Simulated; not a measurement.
A nudged elastic band was laid between two geometries of AlF$_{2}$H$_{3}$ (6 atoms, charge 0, multiplicity 1).

The calculation used RKS PBE0-D4/6-31G* in the program.

```yaml
movable_images: 5
climbing_image: yes
spring: 5.0 eV/Å²
optimiser: quadratic models (default)
start_path: through a guess of the saddle point
force_threshold: 0.03 eV/Å
iteration_limit: 60
end_points: relaxed
```

Image 0:

```xyz
6
Properties=species:S:1:pos:R:3
Al -0.026 0.028 0.081
H 0.028 0.450 1.637
F 1.423 0.088 -0.730
H -1.364 0.071 -0.769
F 0.038 -1.887 0.773
H 0.141 -1.647 1.685
```

Image 6:

```xyz
6
Properties=species:S:1:pos:R:3
Al -0.005 -0.584 -0.309
H 0.129 0.138 1.981
F 1.420 0.197 -0.578
H -1.377 0.135 -0.565
F 0.058 -2.187 0.080
H 0.017 -0.597 2.068
```

Q: Which bonds break or form, and what moves?

A: Bonds broken: Al1–H2, F5–H6. Bonds formed: H2–H6. AlF2H3 becomes AlF2H + H2.

Q: What energy profile does the band end with?

A: It converged. The highest image is number 2 of 0 to 6, 5.8 kJ/mol above the first end and 133.4 kJ/mol above the last; the last end lies 127.7 kJ/mol below the first. A vibrational analysis at the climbing image gives one clearly imaginary mode, 567i cm⁻¹: a first-order saddle point. The orbitals stay closed-shell, which can raise the energy where a bond breaks towards radicals; this wasn't checked here.

```csv
image,path coordinate (Å),energy (kJ/mol),Al1–H2 (Å),F5–H6 (Å),H2–H6 (Å)
0,0.00,0.0,1.61,0.95,2.10
1,0.32,1.8,1.64,0.97,1.68
2,0.64,5.8,1.69,1.05,1.28
3,0.98,-33.8,1.81,1.37,0.93
4,1.33,-101.5,2.02,1.74,0.77
5,1.68,-124.0,2.25,2.13,0.75
6,2.02,-127.7,2.40,2.55,0.75
```

Q: What is the geometry of the highest image?

A: 
```xyz
6
Properties=species:S:1:pos:R:3:forces:R:3
Al -0.011 -0.143 0.026 0.00 0.00 -0.01
H 0.047 0.083 1.703 0.00 0.00 0.00
F 1.437 0.131 -0.721 0.00 0.00 0.00
H -1.376 0.113 -0.719 0.00 0.00 0.00
F 0.062 -1.894 0.803 0.00 -0.01 -0.01
H 0.081 -1.189 1.584 0.00 0.01 0.01
```

Q: What are the harmonic wavenumbers there?

A: 567i, 195, 458, 491, 673, 783, 867, 1092, 1165, 1658, 2012, 2351 cm⁻¹.

The band took 9 iterations and roughly 70 core-seconds.

Run time: 70 s on 1 thread of Arm Neoverse V1, with other jobs on the host, peak memory 0.1 GiB.
